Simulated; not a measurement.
# C3H2ClF (SMILES FC1=CC1Cl): B3LYP/6-31G(d) (spherical functions)

Aim: the vertical singlet–triplet gap of C3H2ClF at B3LYP/6-31G* (spherical functions), from 2 runs. 

Program for the calculation: unnamed code.

70 further runs of the same task are left out: 70 set aside as unsound or not needed. Runs told in other sessions of the task aren't counted.

### Step 1. Starting point

C3H2ClF: 7 atoms, total charge 0, spin state singlet. As SMILES, `FC1=CC1Cl`. The coordinates come from a PBE0-D4/def2-TZVP relaxation.

Bond lengths: F1–C2 1.299 Å, C2–C3 1.288 Å, C2–C4 1.439 Å, C3–C4 1.503 Å, C4–Cl5 1.797 Å, C3–H6 1.075 Å, C4–H7 1.086 Å. Some angles: F1–C2–C3 149.0°, F1–C2–C4 144.3°, C3–C2–C4 66.6°, C2–C3–C4 61.5°, C2–C4–C3 51.9°, C2–C4–Cl5 120.4°, C3–C4–Cl5 119.9°, C2–C3–H6 154.3°, C4–C3–H6 144.1°, C2–C4–H7 124.6°.

### Step 2. The energy at B3LYP/6-31G(d) (spherical functions)

Contents of job.yaml:

```yaml
crystal:
  periodic: [false, false, false]
  atoms:
    - {symbol: F, position_ang: [0.416000, -2.094500, -0.334400]}
    - {symbol: C, position_ang: [0.254800, -0.851400, 0.006900]}
    - {symbol: C, position_ang: [0.154700, 0.033300, 0.937200]}
    - {symbol: C, position_ang: [0.000700, 0.474100, -0.491600]}
    - {symbol: Cl, position_ang: [-1.623600, 0.912000, -1.122900]}
    - {symbol: H, position_ang: [0.123900, 0.365700, 1.959300]}
    - {symbol: H, position_ang: [0.734800, 1.092800, -1.000200]}
basis:
  gaussian:
    orbitals: 6-31G_st_-spherical.json
hamiltonian:
  xc: {name: B3LYP}
accuracy: high
output:
  orbitals: {seedname: orbitals}
```

The basis set 6-31G* is read from a file made from the Basis Set Exchange's data (not shown).

Run with:

```console
$ dft run job.yaml --threads 1 --pin off --max-ram 2610MiB --events-out events.jsonl --progress --plain --runs-dir runs
```

Output:

```text
Warning: RAYON_NUM_THREADS=1 ignored (pool sized by the plan → 1); use --threads N
Functional definition: B3LYP
  name "B3LYP"
  parameter a0 = 0.2
  parameter ax = 0.72
  parameter ac = 0.81
  exchange = (1 - a0 - ax)*slater_x + ax*b88_x + a0*exact_x
  correlation = (1 - ac)*vwn_rpa_c + ac*lyp_c
1764 factors; integrals over basis functions are off by at most 3.6e-9 eV
mean field evaluation 1: about -18376.5870 eV, gradient 3.5e1 eV
mean field evaluation 2: about -18375.3914 eV, gradient 4.1e1 eV
mean field evaluation 4: about -18379.4901 eV, gradient 1.8e0 eV
mean field evaluation 8: about -18379.6916 eV, gradient 4.5e-1 eV
mean field evaluation 16: about -18379.6920 eV, gradient 4.4e-5 eV
mean field -18379.69204741 eV, -675.4412245396 hartree, gradient 3.9e-8 eV, S^2 0.000000; 0 other end points of the search recorded, 0 dependent functions left out
reference -18379.69207894 eV, -675.4412256982 hartree; 23, 23 occupied and 55, 55 virtual orbitals, 1764 factors
Total energy: -18379.69207894 eV, -675.4412256982 hartree
```

It took 3.6 s on 1 thread of Intel Xeon 6975P-C (Granite Rapids), shared host; peak memory 0.26 GiB.

### Step 3. The triplet

Contents of in.yaml:

```yaml
crystal:
  periodic: [false, false, false]
  atoms:
    - {symbol: F, position_ang: [0.416000, -2.094500, -0.334400]}
    - {symbol: C, position_ang: [0.254800, -0.851400, 0.006900]}
    - {symbol: C, position_ang: [0.154700, 0.033300, 0.937200]}
    - {symbol: C, position_ang: [0.000700, 0.474100, -0.491600]}
    - {symbol: Cl, position_ang: [-1.623600, 0.912000, -1.122900]}
    - {symbol: H, position_ang: [0.123900, 0.365700, 1.959300]}
    - {symbol: H, position_ang: [0.734800, 1.092800, -1.000200]}
basis:
  gaussian: {orbitals: 6-31G_st_-spherical.json}
magnetization: {spin_polarized: true, initial_magnetization: 2}
accuracy: high
output: {orbitals: {seedname: orbitals}}
hamiltonian: {xc: {name: B3LYP}}
```

The basis set 6-31G* is read from a file made from the Basis Set Exchange's data (not shown).

Run with:

```console
$ dft run in.yaml --threads 1 --pin off --max-ram 2610MiB --events-out events.jsonl --progress --plain --runs-dir runs
```

Output (excerpt; [...] marks lines left out):

```text
Warning: RAYON_NUM_THREADS=1 ignored (pool sized by the plan → 1); use --threads N
[... 7 set-up lines as earlier in the session ...]
1764 factors; integrals over basis functions are off by at most 3.6e-9 eV
mean field evaluation 1: about -18365.0709 eV, gradient 3.8e1 eV
mean field evaluation 2: about -18341.2321 eV, gradient 7.1e1 eV
mean field evaluation 4: about -18373.9687 eV, gradient 9.5e0 eV
mean field evaluation 8: about -18374.6950 eV, gradient 8.1e-1 eV
mean field evaluation 16: about -18374.7014 eV, gradient 3.4e-3 eV
mean field evaluation 32: about -18374.7014 eV, gradient 9.5e-8 eV
mean field -18374.70142429 eV, -675.2578225227 hartree, gradient 9.6e-8 eV, S^2 2.009217; 2 other end points of the search recorded, 0 dependent functions left out
reference -18374.70145607 eV, -675.2578236905 hartree; 24, 22 occupied and 54, 56 virtual orbitals, 1764 factors
Total energy: -18374.70145607 eV, -675.2578236905 hartree
```

Run time: 6.9 s. Hardware: 1 thread of Intel Xeon 6975P-C (Granite Rapids), shared host; peak memory 0.37 GiB.

### Step 4. Summary of results

Level: B3LYP/6-31G* (spherical functions).

| quantity | value |
| --- | --- |
| singlet: total energy | -675.44123 Eh |
| singlet: HOMO energy | -7.69 eV |
| singlet: LUMO energy | 0.07 eV |
| singlet: HOMO–LUMO gap | 7.76 eV |
| triplet: total energy | -675.25782 Eh |
| triplet: HOMO energy (highest over α and β) | -2.69 eV |
| triplet: ⟨S²⟩ | 2.009 |
| vertical energy of the triplet above the singlet | 4.991 eV |

**Reading.** At this shape the triplet lies 4.99 eV (115 kcal/mol) above the singlet.
